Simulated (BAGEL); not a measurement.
**Si2H6 (disilane), step by step**

Wanted: the energy (HF/cc-pVDZ), then the energy (NEVPT2(2,2)/cc-pVDZ), then a single-point energy (CASPT2(2,2)/cc-pVDZ) of Si2H6 (disilane). 

Program for the calculation: BAGEL 1.2.2.

## 1. The system as given

Si2H6: 8 atoms, total charge 0, spin state singlet. SMILES: `[SiH3][SiH3]`. The Si1–Si2 distance was set to 3.742 Å, away from the relaxed value. At this shape a bond of the SMILES string is far longer than usual.

Bond lengths: Si1–H3 1.488 Å, Si1–H4 1.488 Å, Si1–H5 1.488 Å, Si2–H6 1.488 Å, Si2–H7 1.488 Å, Si2–H8 1.488 Å. Angles: H3–Si1–H4 108.7°, H3–Si1–H5 108.7°, H4–Si1–H5 108.7°, H6–Si2–H7 108.7°, H6–Si2–H8 108.7°, H7–Si2–H8 108.7°. A long bond or contact: Si1–Si2 3.742 Å.

## 2. The energy at HF/cc-pVDZ (density fitting with svp-jkfit) (run 1)

Contents of hf.json:

```json
{ "bagel" : [

{
  "title" : "molecule",
  "basis" : "cc-pvdz.json",
  "df_basis" : "svp-jkfit",
  "geometry" : [
    { "atom" : "Si", "xyz" : [ -1.44169474,  2.05409072, -4.16207455 ] },
    { "atom" : "Si", "xyz" : [  0.68691545, -0.95317786,  1.87271859 ] },
    { "atom" : "H", "xyz" : [  0.77759962,  2.91958529, -5.65495818 ] },
    { "atom" : "H", "xyz" : [ -2.90131920,  0.21330851, -5.70598079 ] },
    { "atom" : "H", "xyz" : [ -3.08103215,  4.27244022, -3.61972315 ] },
    { "atom" : "H", "xyz" : [  2.15239806,  0.88552566,  3.41341230 ] },
    { "atom" : "H", "xyz" : [  2.32077265, -3.17568475,  1.33036719 ] },
    { "atom" : "H", "xyz" : [ -1.53256789, -1.81262530,  3.36862579 ] }
  ]
},
{ "title" : "hf", "charge" : 0 },
{ "title" : "print", "file" : "orbitals.molden", "orbitals" : "true" }

]}
```

The basis set cc-pVDZ is read from a file made from the Basis Set Exchange's data (not shown).

Launch:

```console
$ BAGEL_NUM_THREADS=1 BAGEL hf.json > hf.out
```

Log:

```text
* using 1 threads per process

  ===============================================================
  ===============================================================

  *** Geometry ***

  { "atom" : "Si", "xyz" : [     -1.441695,      2.054091,     -4.162075 ] },
  { "atom" : "Si", "xyz" : [      0.686915,     -0.953178,      1.872719 ] },
  { "atom" : "H", "xyz" : [      0.777600,      2.919585,     -5.654958 ] },
  { "atom" : "H", "xyz" : [     -2.901319,      0.213309,     -5.705981 ] },
  { "atom" : "H", "xyz" : [     -3.081032,      4.272440,     -3.619723 ] },
  { "atom" : "H", "xyz" : [      2.152398,      0.885526,      3.413412 ] },
  { "atom" : "H", "xyz" : [      2.320773,     -3.175685,      1.330367 ] },
  { "atom" : "H", "xyz" : [     -1.532568,     -1.812625,      3.368626 ] },

  Number of auxiliary basis functions:      364

  Since a DF basis is specified, we compute 2- and 3-index integrals:
    o Being stored without compression. Storage requirement is 0.013 GB

  Number of basis functions:       66
  Number of electrons      :       34

    * METHOD: MOLECULE                             0.11

  *** RHF ***

  === Nuclear Repulsion ===
    69.7626262624

      * DIIS with orbital gradients will be used.

  === RHF iteration (cc-pvdz.json) ===
      0       -581.17760526          0.00801677           0.03
      1       -581.22426066          0.00252188           0.03
      2       -581.22862730          0.00028277           0.03
      3       -581.22869444          0.00005062           0.03
      4       -581.22869662          0.00000615           0.03
      5       -581.22869665          0.00000098           0.03
      6       -581.22869665          0.00000016           0.03
      7       -581.22869665          0.00000003           0.03
      8       -581.22869665          0.00000000           0.03
    * SCF iteration converged.

    * Permanent dipole moment:
           (    0.000047,    -0.000056,    -0.000069) a.u.

    * METHOD: HF                                   0.34

    * METHOD: PRINT                                0.01

  ===============================================================
```

It took 0.62 s on 1 thread of Arm Neoverse V2, shared host.

## 3. The energy at NEVPT2(2,2)/cc-pVDZ (density fitting with svp-jkfit) (run 2)

Contents of input.json:

```json
{ "bagel": [

{
  "title": "molecule",
  "basis": "cc-pvdz.json",
  "df_basis": "svp-jkfit",
  "angstrom": false,
  "geometry": [
    { "atom": "Si", "xyz": [    -1.44169474,     2.05409072,    -4.16207455 ] },
    { "atom": "Si", "xyz": [     0.68691545,    -0.95317786,     1.87271859 ] },
    { "atom": "H", "xyz": [     0.77759962,     2.91958529,    -5.65495818 ] },
    { "atom": "H", "xyz": [    -2.90131920,     0.21330851,    -5.70598079 ] },
    { "atom": "H", "xyz": [    -3.08103215,     4.27244022,    -3.61972315 ] },
    { "atom": "H", "xyz": [     2.15239806,     0.88552566,     3.41341230 ] },
    { "atom": "H", "xyz": [     2.32077265,    -3.17568475,     1.33036719 ] },
    { "atom": "H", "xyz": [    -1.53256789,    -1.81262530,     3.36862579 ] }
  ]
},

{
  "title": "hf"
},

{
  "title": "nevpt2",
  "nstate": 1,
  "nact": 2,
  "nclosed": 16,
  "active": [17, 18],
  "maxiter": 200,
  "natocc": true,
  "ncore": 10
},

{
  "title": "print",
  "file": "orbitals.molden",
  "orbitals": true
}

]}
```

The basis set cc-pVDZ is read from a file made from the Basis Set Exchange's data (not shown).

Launch:

```console
$ BAGEL_NUM_THREADS=1 BAGEL input.json > input.out
```

Log:

```text
* using 1 threads per process

  ===============================================================
  ===============================================================

  *** Geometry ***

  { "atom" : "Si", "xyz" : [     -1.441695,      2.054091,     -4.162075 ] },
  { "atom" : "Si", "xyz" : [      0.686915,     -0.953178,      1.872719 ] },
  { "atom" : "H", "xyz" : [      0.777600,      2.919585,     -5.654958 ] },
  { "atom" : "H", "xyz" : [     -2.901319,      0.213309,     -5.705981 ] },
  { "atom" : "H", "xyz" : [     -3.081032,      4.272440,     -3.619723 ] },
  { "atom" : "H", "xyz" : [      2.152398,      0.885526,      3.413412 ] },
  { "atom" : "H", "xyz" : [      2.320773,     -3.175685,      1.330367 ] },
  { "atom" : "H", "xyz" : [     -1.532568,     -1.812625,      3.368626 ] },

  Number of auxiliary basis functions:      364

  Since a DF basis is specified, we compute 2- and 3-index integrals:
    o Being stored without compression. Storage requirement is 0.013 GB

  Number of basis functions:       66
  Number of electrons      :       34

    * METHOD: MOLECULE                             0.11

  *** RHF ***

  === Nuclear Repulsion ===
    69.7626262624

      * DIIS with orbital gradients will be used.

  === RHF iteration (cc-pvdz.json) ===
      0       -581.17760526          0.00801677           0.03
      1       -581.22426066          0.00252188           0.03
      2       -581.22862730          0.00028277           0.03
      3       -581.22869444          0.00005062           0.03
      4       -581.22869662          0.00000615           0.03
      5       -581.22869665          0.00000098           0.03
      6       -581.22869665          0.00000016           0.03
      7       -581.22869665          0.00000003           0.03
      8       -581.22869665          0.00000000           0.03
    * SCF iteration converged.

    * Permanent dipole moment:
           (    0.000047,    -0.000056,    -0.000069) a.u.

    * METHOD: HF                                   0.34

    * freezing 10 orbitals
  ---------------------------
      CASSCF calculation
  ---------------------------

    ==== Active orbitals : =====
         Orbital 17
         Orbital 18
    ============================

    * nstate   :      1
    * nclosed  :     16
    * nact     :      2
    * nvirt    :     48
  === CASSCF iteration (cc-pvdz.json) ===

    * Using the second-order algorithm

      0  0      -581.25771805     3.25e-03      0.01

      1  0      -581.27036441     5.43e-04      0.15

      2  0      -581.27060503     1.03e-04      0.14

      3  0      -581.27060965     1.48e-05      0.15

      4  0      -581.27060974     2.00e-06      0.14

      5  0      -581.27060974     2.69e-07      0.15

      6  0      -581.27060974     3.63e-08      0.13

      7  0      -581.27060974     4.87e-09      0.13

    * Second-order optimization converged. *

     guess   0:   closed 1.                   open ..

  === FCI iteration ===

      0  0      -581.22550791     5.63e-02      0.00
      1  0      -581.27060974     1.96e-07      0.00
      2  0 *    -581.27060974     4.48e-16      0.00

     * ci vector, state   0, <S^2> = 0.0000
       2.     0.9282727278
       .2    -0.3719001785

  === DF-NEVPT2 calculation ===

    * 3-index integral transformation done
    * assembly done

      NEVPT2 correlation energy:   -0.1927497061      0.05

          (+0)     -0.1483940832
          (+0)'    -0.0080097520
          (+1)     -0.0077607478
          (+1)'    -0.0000000000
          (+2)     -0.0002974430
          (-1)     -0.0265576333
          (-1)'     0.0000000000
          (-2)     -0.0017300468

      NEVPT2 total energy:       -581.4633594482

    * METHOD: NEVPT2                               1.17

    * METHOD: PRINT                                0.01

  ===============================================================
```

It took 1.8 s on 1 thread of Arm Neoverse V2, shared host.

## 4. A single-point energy at CASPT2(2,2)/cc-pVDZ (density fitting with svp-jkfit) (run 3)

Contents of input.json:

```json
{ "bagel" : [

{
  "title" : "molecule",
  "basis" : "cc-pvdz.json",
  "df_basis" : "svp-jkfit",
  "geometry" : [
    { "atom" : "Si", "xyz" : [    -1.44169474,     2.05409072,    -4.16207455 ] },
    { "atom" : "Si", "xyz" : [     0.68691545,    -0.95317786,     1.87271859 ] },
    { "atom" : "H", "xyz" : [     0.77759962,     2.91958529,    -5.65495818 ] },
    { "atom" : "H", "xyz" : [    -2.90131920,     0.21330851,    -5.70598079 ] },
    { "atom" : "H", "xyz" : [    -3.08103215,     4.27244022,    -3.61972315 ] },
    { "atom" : "H", "xyz" : [     2.15239806,     0.88552566,     3.41341230 ] },
    { "atom" : "H", "xyz" : [     2.32077265,    -3.17568475,     1.33036719 ] },
    { "atom" : "H", "xyz" : [    -1.53256789,    -1.81262530,     3.36862579 ] }
  ]
},

{ "title" : "hf" },

{ "title" : "casscf", "nstate" : 1, "nact" : 2, "nclosed" : 16, "active" : [17, 18], "maxiter" : 200, "natocc" : true },

{ "title" : "print", "file" : "orbitals.molden", "orbitals" : true },

{ "title" : "smith", "method" : "caspt2", "ms" : true, "xms" : true, "sssr" : true, "shift" : 0.2, "shift_imag" : true, "ncore" : 10 }

]}
```

The basis set cc-pVDZ is read from a file made from the Basis Set Exchange's data (not shown).

Launch:

```console
$ BAGEL_NUM_THREADS=1 BAGEL input.json > input.out
```

Log:

```text
* using 1 threads per process

  ===============================================================
  ===============================================================

  *** Geometry ***

  { "atom" : "Si", "xyz" : [     -1.441695,      2.054091,     -4.162075 ] },
  { "atom" : "Si", "xyz" : [      0.686915,     -0.953178,      1.872719 ] },
  { "atom" : "H", "xyz" : [      0.777600,      2.919585,     -5.654958 ] },
[... 4 lines of this table left out ...]
  { "atom" : "H", "xyz" : [     -1.532568,     -1.812625,      3.368626 ] },

  Number of auxiliary basis functions:      364

  Since a DF basis is specified, we compute 2- and 3-index integrals:
    o Being stored without compression. Storage requirement is 0.013 GB

  Number of basis functions:       66
  Number of electrons      :       34

    * METHOD: MOLECULE                             0.11

  *** RHF ***

  === Nuclear Repulsion ===
    69.7626262624

      * DIIS with orbital gradients will be used.

[... 6 lines left out ...]
    * SCF iteration converged.
[... 1 line left out ...]
    * Permanent dipole moment:
[... 27 lines left out ...]
    * Second-order optimization converged. *
[... 9 lines left out ...]
     * ci vector, state   0, <S^2> = 0.0000
[... 16 lines left out ...]
    * Zeroth order energy : state  0       -0.4584812729

    * CASPT2 iteration is performed using orthogonal basis

      -------------------------------------------  CASPT2 iteration  ---------------------------------------------------
       #      aibj      arbs      arbi      airj      risj      airs      arst      rist         Etot      error   time
      ------------------------------------------------------------------------------------------------------------------

       0  -0.14756  -0.00237  -0.02814  -0.00837  -0.00043  -0.00752  -0.00000  -0.00000   -0.1943865  0.0008207   0.02
       1  -0.14759  -0.00238  -0.02818  -0.00840  -0.00044  -0.00760  -0.00000  -0.00000   -0.1945952  0.0001006   0.02
       2  -0.14759  -0.00238  -0.02818  -0.00840  -0.00044  -0.00760  -0.00000  -0.00000   -0.1945984  0.0000148   0.02
       3  -0.14759  -0.00238  -0.02818  -0.00840  -0.00044  -0.00760  -0.00000  -0.00000   -0.1945985  0.0000018   0.02
       4  -0.14759  -0.00238  -0.02818  -0.00840  -0.00044  -0.00760  -0.00000  -0.00000   -0.1945985  0.0000002   0.02

      ------------------------------------------------------------------------------------------------------------------

    * CASPT2 energy : state  0     -581.4671813564
        w/o shift correction       -581.4652082006
        reference weight              0.9168595126

    * METHOD: SMITH                                0.18

  ===============================================================
```

Run time: 1.9 s. Hardware: 1 thread of Arm Neoverse V2, shared host.

## 5. Summary of results

| quantity | value |
| --- | --- |
| run 1, HF/cc-pVDZ: total energy | -581.22870 Eh |
| run 1, HF/cc-pVDZ: dipole moment | 0.00 D |
| run 1, HF/cc-pVDZ: HOMO energy | -7.78 eV |
| run 1, HF/cc-pVDZ: LUMO energy | 0.01 eV |
| run 1, HF/cc-pVDZ: HOMO–LUMO gap | 7.79 eV |
| run 2, NEVPT2(2,2)/cc-pVDZ: total energy | -581.46336 Eh |
| run 3, CASPT2(2,2)/cc-pVDZ: total energy | -581.46718 Eh |

What this shows: One bond (run 1, HF/cc-pVDZ) is far stretched, which a spin-restricted single reference describes badly; a broken-symmetry solution may lie lower.
